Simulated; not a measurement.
This session for the interaction energy of a dimer with the counterpoise correction of CS with the Python package of the program (0.2.0) holds a mistake.

Notebook, run cell by cell (the value of a cell's last expression is shown):

```python
import dft as az
import numpy as np
```

```python
FIRST = [
    ("C", (0.6953, 0.0, 0.0)),
    ("S", (-0.6953, 0.0, 0.0)),
]
SECOND = [
    ("C", (0.9387, 3.274, 0.8853)),
    ("S", (1.8052, 3.1222, 1.9623)),
]
```

```python
def energy(atoms, ghosts=()):
    molecule = az.Crystal.molecule()
    for symbol, xyz in atoms:
        molecule = molecule.atom(symbol, xyz)
    calc = (
        molecule.calculation()
        .basis(gaussian="def2-SVP")
        .functional("pbe0", dispersion="d3bj")
    )
    deck = calc.input()
    if ghosts:
        deck = deck.set(az.key.basis.gaussian.ghost_atoms, [{"symbol": s, "position_ang": list(xyz)} for s, xyz in ghosts])
    return az.Session.from_dict(deck).plan().execute().report["etot"]
```

```python
# monomers in their own basis and in the basis of the dimer
direction = np.array([0.3649, 0.8506, 0.3787])
print("shift (A)   counterpoise-corrected interaction (eV)")
for shift in (-0.3, 0.0, 0.4, 1.0, 2.0):
    moved = [(s, tuple(np.round(np.array(xyz) + shift * direction, 4))) for s, xyz in SECOND]
    gain = energy(FIRST + moved) - energy(FIRST, moved) - energy(moved, FIRST)
    print(f"{shift:8.2f} {gain:14.3f}")
```

    shift (A)   counterpoise-corrected interaction (eV)
    Traceback (most recent call last):
      File "<cell 4>", line 6, in <module>
        gain = energy(FIRST + moved) - energy(FIRST, moved) - energy(moved, FIRST)
               ~~~~~~^^^^^^^^^^^^^^^
      File "<cell 3>", line 13, in energy
        return az.Session.from_dict(deck).plan().execute().report["etot"]
               ~~~~~~~~~~~~~~~~~~~~~~~~~~~~~~~~~~~~~~~~~~~~~~~~~~^^^^^^^^
    KeyError: 'etot'

What is wrong, and how is it mended?

The fault: the report has no such key (the free energy stands under free_energy_ev). The correction:

```diff
--- before
+++ after
@@
         deck = deck.set(az.key.basis.gaussian.ghost_atoms, [{"symbol": s, "position_ang": list(xyz)} for s, xyz in ghosts])
-    return az.Session.from_dict(deck).plan().execute().report["etot"]
+    return az.Session.from_dict(deck).plan().execute().report["free_energy_ev"]
```

Notebook, run cell by cell (the value of a cell's last expression is shown):

(earlier cells as before)

In [3]:
```python
def energy(atoms, ghosts=()):
    molecule = az.Crystal.molecule()
    for symbol, xyz in atoms:
        molecule = molecule.atom(symbol, xyz)
    calc = (
        molecule.calculation()
        .basis(gaussian="def2-SVP")
        .functional("pbe0", dispersion="d3bj")
    )
    deck = calc.input()
    if ghosts:
        deck = deck.set(az.key.basis.gaussian.ghost_atoms, [{"symbol": s, "position_ang": list(xyz)} for s, xyz in ghosts])
    return az.Session.from_dict(deck).plan().execute().report["free_energy_ev"]
```

In [4]:
```python
# monomers in their own basis and in the basis of the dimer
direction = np.array([0.3649, 0.8506, 0.3787])
print("shift (A)   counterpoise-corrected interaction (eV)")
for shift in (-0.3, 0.0, 0.4, 1.0, 2.0):
    moved = [(s, tuple(np.round(np.array(xyz) + shift * direction, 4))) for s, xyz in SECOND]
    gain = energy(FIRST + moved) - energy(FIRST, moved) - energy(moved, FIRST)
    print(f"{shift:8.2f} {gain:14.3f}")
```
```text
shift (A)   counterpoise-corrected interaction (eV)
   -0.30         -0.036
    0.00         -0.061
    0.40         -0.057
    1.00         -0.036
    2.00         -0.015
```

The dimer is a generated trial pose of unrelaxed monomers, not a minimum, so the figure is no binding energy, and the basis set is small. It ran for 13 s on 1 thread of Intel(R) Xeon(R) Platinum 8375C CPU @ 2.90GHz (Ice Lake), on a shared host, peak memory 0.19 GiB.

(Lines on the test bed's own set-up are left out of the output.)
